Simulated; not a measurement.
CdGa2Te4 (I-4, No. 82), treated with r²SCAN (PAW).

Settings: plane-wave cutoff 560 eV, 8×8×8 k mesh, Fermi–Dirac smearing 0.01 eV, scalar-relativistic PAW data made under PBE.

Cell (measured lattice):

```
CdGa2Te4
1.0
   -3.04650     3.04650     5.90500
    3.04650    -3.04650     5.90500
    3.04650     3.04650    -5.90500
Cd Ga Te
1 2 4
Cartesian
  0.00000   0.00000   0.00000
  0.00000   3.04650   2.95250
  0.00000   0.00000   5.90500
  1.64511   1.58418   1.59435
  1.58418   4.44789  -1.59435
  1.40139   1.46232   7.49935
  1.46232  -1.40139   4.31065
```

Problem. What does this level give for the band gap?

Solution. 
* **band gap**: 1.82 eV

Note: cell and atoms aren't relaxed at this level (largest force component 0.37 eV/Å, pressure 3.1 GPa).

Spin–orbit coupling is not included; with these elements it can move the gap by several tenths of an eV or more.

The computed numbers hold no vibrational or temperature effects.

Computing time: around 8 core-minutes (rough).
